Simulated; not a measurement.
Species: CN, SMILES `[C]#N` (charge 0, multiplicity 2).

Question: Give a relaxed geometry from the program with B3LYP-D3(BJ)/def2-TZVP.

Answer: CN is diatomic, so its geometry is just the bond length, here the end point of the relaxation of the doublet.
Z-matrix (Å, degrees):
```
C
N 1 1.1622
```
